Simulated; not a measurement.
Input for the program: U-PBE/aug-cc-pVTZ on LiF, a point of a bond scan (R = 6.247 Å).

Input:
```yaml
crystal:
  periodic: [false, false, false]
  atoms:
    - {symbol: Li, position_ang: [-0.00000000, -0.00000000, -1.17123669]}
    - {symbol: F, position_ang: [0.00000000, 0.00000000, 5.07535899]}
basis:
  gaussian:
    orbitals: aug-cc-pVTZ
hamiltonian:
  xc: {name: PBE}
magnetization: {spin_polarized: true, initial_magnetization: 0}
```

Program output:

```
Functional definition: PBE
[...]
integrals: 0.01 GiB planned
360 factors; their error is unknown
mean field: 0.19 GiB planned
mean field evaluation 1: about -2910.1605 eV, gradient 4.0e1 eV
mean field evaluation 2: about -2540.5026 eV, gradient 1.1e2 eV
mean field evaluation 4: about -2909.0936 eV, gradient 4.3e1 eV
mean field evaluation 8: about -2916.4176 eV, gradient 2.5e-1 eV
mean field evaluation 16: about -2916.6405 eV, gradient 5.1e-2 eV
mean field evaluation 32: about -2916.6405 eV, gradient 1.9e-2 eV
mean field evaluation 64: about -2879.0709 eV, gradient 6.0e1 eV
mean field evaluation 96: about -2898.9978 eV, gradient 2.3e0 eV
mean field evaluation 128: about -2913.8153 eV, gradient 1.9e1 eV
mean field evaluation 160: about -2916.6405 eV, gradient 4.4e-3 eV
mean field evaluation 192: about -2916.6392 eV, gradient 3.3e-2 eV
mean field evaluation 224: about -2899.4219 eV, gradient 6.6e-1 eV
mean field evaluation 256: about -2888.3617 eV, gradient 4.5e1 eV
mean field evaluation 288: about -2916.6390 eV, gradient 3.0e-1 eV
mean field -2916.64054010 eV, -107.1845628788 hartree, gradient 1.1e-6 eV, S^2 0.480242; 20 other end points of the search recorded, 0 dependent functions left out
reference -2916.64059902 eV, -107.1845650440 hartree; 6, 6 occupied and 86, 86 virtual orbitals, 360 factors
Total energy: -2916.64059902 eV, -107.1845650440 hartree
```

The run converged. Its determinant has ⟨S²⟩ = 0.48, a mixture of spin states.

Cost: very roughly 26 core-seconds.
